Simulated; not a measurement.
A nudged elastic band was laid between two geometries of C₂H₄ClN (8 atoms, charge 0, multiplicity 1).

These are results of RKS PBE-D4/def2-SVP, not measurements.

```
movable images  : 9
climbing image  : yes
spring          : 5.0 eV/Å²
optimiser       : quadratic models (default)
start path      : through a guess of the saddle point
force threshold : 0.05 eV/Å
iteration limit : 60
end points      : relaxed
```

Image 0:

```xyz
8
Properties=species:S:1:pos:R:3
N -0.672 1.539 -0.221
C 0.075 0.704 0.385
C 0.322 -0.757 0.070
Cl -0.590 -1.334 -1.363
H -1.127 1.054 -1.022
H 0.646 1.052 1.277
H 0.035 -1.388 0.937
H 1.403 -0.928 -0.119
```

Image 10:

```xyz
8
Properties=species:S:1:pos:R:3
N -0.759 1.539 0.211
C 0.216 0.742 -0.007
C 0.190 -0.766 0.035
Cl 0.897 -1.457 -1.477
H -1.625 0.998 0.405
H 1.211 1.181 -0.244
H -0.844 -1.151 0.142
H 0.806 -1.143 0.878
```

(1) Which bonds break or form, and what moves?

(2) Give the energies along the band, and the barrier.

(3) What is the geometry of the highest image?

(4) What are the harmonic wavenumbers there?

## Answers

(1) No bond is made or broken. The dihedral N1–C2–C3–Cl4 goes from 0 to 129°.

(2) It converged. The highest image is number 6 of 0 to 10, 0.192 eV above the first end and 0.077 eV above the last; the last end lies 0.115 eV above the first. A vibrational analysis at the climbing image gives one clearly imaginary mode, 142i cm⁻¹: a first-order saddle point.

```
image  path coordinate (Å)  energy (eV)  dihedral N1–C2–C3–Cl4 (°)
    0                 0.00        0.000                          0
    1                 0.32        0.014                         12
    2                 0.64        0.051                         24
    3                 0.96        0.102                         36
    4                 1.28        0.150                         48
    5                 1.60        0.183                         60
    6                 1.92        0.192                         71
    7                 2.30        0.177                         85
    8                 2.68        0.149                         99
    9                 3.06        0.124                        114
   10                 3.44        0.115                        129
```

(3) 
```xyz
8
Properties=species:S:1:pos:R:3
N -0.795 1.493 -0.007
C 0.218 0.747 0.210
C 0.276 -0.765 0.084
Cl 0.217 -1.271 -1.654
H -1.605 0.913 -0.305
H 1.167 1.242 0.514
H -0.594 -1.236 0.586
H 1.208 -1.179 0.514
```

(4) 142i, 235, 477, 639, 821, 875, 968, 1091, 1105, 1208, 1237, 1363, 1405, 1691, 3005, 3007, 3084, 3303 cm⁻¹.

Time of the run: 2.8 min on 1 thread of Intel(R) Xeon(R) Processor @ 2.70GHz, on a shared host, peak memory 0.12 GiB.
